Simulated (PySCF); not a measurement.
Order these species by their calculated properties.

All species are isolated and taken at one optimised geometry, non-relativistic unless stated. Electronic properties by PySCF.

Dipoles, sizes and rotational constants follow the conformer. The torsions of the flexible species, by atom-mapped SMILES:
- `[CH2:1]=[CH:2][CH2:3][AsH2+:4][GaH3-:5]`: C1–C2–C3–As4 112°, C2–C3–As4–Ga5 58°
- `[CH:1]#[C:2][CH2:3][C:4](=[CH2:5])[CH2:6][Cl:7]`: C2–C3–C4–C5 118°, C3–C4–C6–Cl7 -63°
- `[CH3:1][N+:2]([CH3:3])([CH3:4])[GaH2-:5][CH:6]([F:7])[F:8]`: C1–N2–Ga5–C6 -64°, N2–Ga5–C6–F7 55°
- `[CH3:1][S:2][Si@H:3]([NH2:4])[NH:5][SiH3:6]`: C1–S2–Si3–N4 60°, S2–Si3–N5–Si6 -81°, H–N4–Si3–S2 42°, H–N4–Si3–S2 -175°
- `[CH3:1][NH:2][Si@:3]([PH2:4])([O:5][SiH3:6])[N:7]([SiH3:8])[SiH3:9]`: C1–N2–Si3–P4 -47°, N2–Si3–O5–Si6 -147°, N2–Si3–N7–Si8 29°, H–P4–Si3–N2 -49°, H–P4–Si3–N2 45°

The conformers of `Cl[C@@H]1[C@@H]2C=CC[C@H]12` aren't listed.

(1) Rank by HOMO energy, lowest first (CAM-B3LYP/def2-SVPD at PBE0-D3(BJ)/def2-SVP geometries).
A. `Cl[C@@H]1[C@@H]2C=CC[C@H]12` (C6H7Cl)
B. `C#CCC(=C)CCl` (C6H7Cl)
C. `O` (H2O)
D. `C=CC[AsH2+][GaH3-]` (C3H10AsGa)
E. `C[Si](F)(F)F` (CH3F3Si)

(2) By how much do the two ends of that ranking differ?

(3) Rank by lowest triplet excitation (Tamm–Dancoff), lowest first (TDA CAM-B3LYP/def2-SVPD at PBE0-D3(BJ)/def2-SVP geometries).
A. `O` (H2O)
B. `C[Si](F)(F)F` (CH3F3Si)
C. `C#CCC(=C)CCl` (C6H7Cl)
D. `Cl[C@@H]1[C@@H]2C=CC[C@H]12` (C6H7Cl)

(4) Rank by lowest singlet excitation, lowest first (TDDFT CAM-B3LYP/def2-SVPD at PBE0-D3(BJ)/def2-SVP geometries).
A. `C=CC[AsH2+][GaH3-]` (C3H10AsGa)
B. `O` (H2O)
C. `C(#C)CC(=C)CCl` (C6H7Cl)
D. `F[Si](F)(C)F` (CH3F3Si)

(5) Give the two extremes of that set as wavelengths.

(6) Rank by static isotropic polarisability, lowest first (CAM-B3LYP/def2-SVPD at PBE0-D3(BJ)/def2-SVP geometries).
A. `C[Si](F)(F)F` (CH3F3Si)
B. `O` (H2O)
C. `C=CC[AsH2+][GaH3-]` (C3H10AsGa)
D. `[C@@H]12[C@@H]([C@@H]1C=CC2)Cl` (C6H7Cl)

(7) By how much do the two ends of that ranking differ?

(8) Rank by electronic spatial extent ⟨r²⟩ about the centre of nuclear charge, lowest first (PBE0/def2-SVPD at PBE0-D3(BJ)/def2-SVP geometries).
A. `C[N+](C)(C)[GaH2-][CH](F)F`
B. `C[C](C)(C)[AlH2]`
C. `CN[Si@](P)(O[SiH3])N([SiH3])[SiH3]`
D. `CS[Si@H](N)N[SiH3]`

(9) Rank by HOMO–LUMO gap, highest first (CAM-B3LYP/def2-SVPD at PBE0-D3(BJ)/def2-SVP geometries).
A. `C[Si](F)(F)F` (CH3F3Si)
B. `C#CCC(=C)CCl` (C6H7Cl)
C. `O` (H2O)
D. `Cl[C@@H]1[C@@H]2C=CC[C@H]12` (C6H7Cl)

Answers

(1) E (-12.13 eV), C (-10.74 eV), B (-9.20 eV), D (-9.00 eV), A (-8.22 eV).

(2) By 3.91 eV, between `Cl[C@@H]1[C@@H]2C=CC[C@H]12` and `C[Si](F)(F)F`.

(3) D (4.05 eV), C (4.23 eV), A (7.04 eV), B (9.22 eV).

(4) C (6.36 eV), A (6.61 eV), B (7.52 eV), D (9.63 eV).

(5) `C#CCC(=C)CCl`: 195 nm; `C[Si](F)(F)F`: 129 nm.

(6) B (9.5 au), A (35.4 au), D (76.5 au), C (107.1 au).

(7) By 97.6 au, between `C=CC[AsH2+][GaH3-]` and `O` (H2O).

(8) B (636 bohr²), D (1387 bohr²), A (1419 bohr²), C (2733 bohr²).

(9) A (12.83 eV), C (11.67 eV), B (9.66 eV), D (9.38 eV).

Wall time of the runs: TDDFT CAM-B3LYP/def2-SVPD (5 runs, 3 to 15 atoms), 1.6 s to 5.6 min each; TDDFT PBE0/def2-SVPD (4 runs, 16 to 24 atoms), 60 s to 17 min each. They ran on one thread of AMD EPYC or Intel Xeon Platinum 8488C (where recorded). The times give a sense of scale, and aren't a controlled comparison. Some hosts were shared with other jobs.
